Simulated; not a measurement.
Molecular dynamics of BFH$_{4}$

Input file:

```yaml
crystal:
  periodic: [false, false, false]
  atoms:
    - { symbol: B, position_ang: [0.010974, -0.224267, 0.019556] }
    - { symbol: F, position_ang: [0.01317, 0.050366, 1.634115] }
    - { symbol: H, position_ang: [1.05662, 0.122065, -0.455859] }
    - { symbol: H, position_ang: [-1.057867, 0.06364, -0.443079] }
    - { symbol: H, position_ang: [0.048218, -1.517774, 0.278079] }
    - { symbol: H, position_ang: [0.040286, -1.01993, 1.231388] }
basis:
  gaussian: { orbitals: def2-SVP }
hamiltonian:
  xc: b3lyp
  dispersion: d4
md:
  timestep: 0.5
  n_steps: 200
  ensemble: nve
  temperature: 100.0
  initial_velocities: maxwell_boltzmann
  seed: 5021
```

Command:

```bash
$ dft run input.yaml --threads 1 --pin off --max-ram 2048MiB --backend cpu --events-out ev --progress --plain --runs-dir out
```

It starts at the highest image of a converged band, a first-order saddle point between two minima.

Output, in part (step lines, the closing report, with atoms numbered from 0):

```
md step     0: t =     0.00 fs  T =   100.0 K  F+E_penalty+E_count = -3454.37631902 eV  E_kin = 0.051704 eV  conserved = -3454.32461502 eV  (20 SCF iters)
md step     1: t =     0.50 fs  T =    97.3 K  F+E_penalty+E_count = -3454.37491545 eV  E_kin = 0.050314 eV  conserved = -3454.32460158 eV  (23 SCF iters)
md step     2: t =     1.00 fs  T =    89.8 K  F+E_penalty+E_count = -3454.37095773 eV  E_kin = 0.046405 eV  conserved = -3454.32455284 eV  (23 SCF iters)
md step     3: t =     1.50 fs  T =    78.8 K  F+E_penalty+E_count = -3454.36522886 eV  E_kin = 0.040750 eV  conserved = -3454.32447892 eV  (23 SCF iters)
md step     4: t =     2.00 fs  T =    66.7 K  F+E_penalty+E_count = -3454.35889763 eV  E_kin = 0.034499 eV  conserved = -3454.32439896 eV  (21 SCF iters)
md step     5: t =     2.50 fs  T =    55.9 K  F+E_penalty+E_count = -3454.35321885 eV  E_kin = 0.028883 eV  conserved = -3454.32433574 eV  (21 SCF iters)
md step     6: t =     3.00 fs  T =    48.1 K  F+E_penalty+E_count = -3454.34918163 eV  E_kin = 0.024874 eV  conserved = -3454.32430757 eV  (20 SCF iters)
md step     7: t =     3.50 fs  T =    44.3 K  F+E_penalty+E_count = -3454.34722869 eV  E_kin = 0.022908 eV  conserved = -3454.32432107 eV  (19 SCF iters)
[... lines left out ...]
Total energy: -3454.50203675 eV, -126.9506083049 hartree
Atom 0 at     0.020579    -0.367501    -0.901894 Å, force     0.341889     0.180719     0.224118 eV/Å
Atom 1 at    -0.036641     0.048981     2.206324 Å, force     0.219947     0.043876    -0.103112 eV/Å
Atom 2 at     1.110035     0.153161    -1.058089 Å, force    -0.118618    -0.307350     0.094695 eV/Å
Atom 3 at    -0.921601     0.345235    -1.083799 Å, force    -0.295067    -0.022307    -0.022845 eV/Å
Atom 4 at    -0.107915    -1.529441    -0.592460 Å, force     0.062308     0.158858    -0.104496 eV/Å
Atom 5 at     0.842544     0.241214     2.441928 Å, force    -0.210459    -0.053796    -0.088361 eV/Å
Dipole moment:     0.347602     0.079504     0.168643 e Å
```

The steps, from the saved trajectory:

```
time (fs)  T (K)  potential energy less start (eV)  conserved less start (meV/atom)
      0.0    100                             0.000                             0.00
      3.0     48                             0.027                             0.05
      6.0     47                             0.027                             0.01
      9.0     13                             0.045                             0.05
     12.0     52                             0.025                             0.02
     15.0     60                             0.021                             0.05
     18.0    110                            -0.005                             0.01
     21.0    130                            -0.015                             0.06
     24.0    268                            -0.087                             0.02
     27.0    426                            -0.168                             0.04
     30.0    633                            -0.275                             0.00
     33.0    731                            -0.326                             0.02
     36.0    786                            -0.354                             0.01
     39.0    767                            -0.345                             0.02
     42.0    720                            -0.320                             0.02
     45.0    656                            -0.287                             0.03
     48.0    597                            -0.257                             0.03
     51.0    549                            -0.232                             0.02
     54.0    498                            -0.205                             0.04
     57.0    479                            -0.196                             0.03
     60.0    454                            -0.183                             0.04
     63.0    458                            -0.185                             0.01
     66.0    429                            -0.170                             0.04
     69.0    434                            -0.172                             0.02
     72.0    409                            -0.159                             0.04
     75.0    430                            -0.170                             0.01
     78.0    392                            -0.151                             0.05
     81.0    405                            -0.157                             0.01
     84.0    366                            -0.137                             0.05
     87.0    393                            -0.152                             0.01
     90.0    358                            -0.133                             0.05
     93.0    376                            -0.143                             0.01
     96.0    326                            -0.116                             0.05
     99.0    349                            -0.129                             0.01
```

All steps were run. The conserved energy stayed within 0.058 meV per atom of its start (net change 0.011 meV per atom), so the integration is sound. The kinetic energy rose, since the run started high on the potential surface and went downhill. It ends in pieces (BH3 + FH), so much of that is their flight and rotation, not heat. A run of 0.1 ps of so small a system gives no equilibrium averages. The orbitals stay closed-shell, which can raise the energy where a bond breaks towards radicals; this wasn't checked here.

Between its relaxed ends the band would form B1–H5, F2–H6 and break B1–F2, H5–H6. These pairs go: B1–H5 1.32 → 1.21 Å, F2–H6 1.14 → 0.93 Å, B1–F2 1.64 → 3.14 Å, H5–H6 1.08 → 3.64 Å. In the last frame they stand as after the step (other bonds may differ from the relaxed reactants and products). It ends as BH3 + FH. Pairs count as bonded within 1.25 times the sum of covalent radii (0.12 Å more for H–H).

Last frame:

```xyz
6
Properties=species:S:1:pos:R:3
B 0.021 -0.367 -0.902
F -0.037 0.049 2.206
H 1.110 0.153 -1.058
H -0.922 0.345 -1.084
H -0.108 -1.529 -0.593
H 0.843 0.241 2.442
```

Run time: 2.7 min on 1 thread of Arm Neoverse V1 (shared host), peak memory 0.088 GiB.
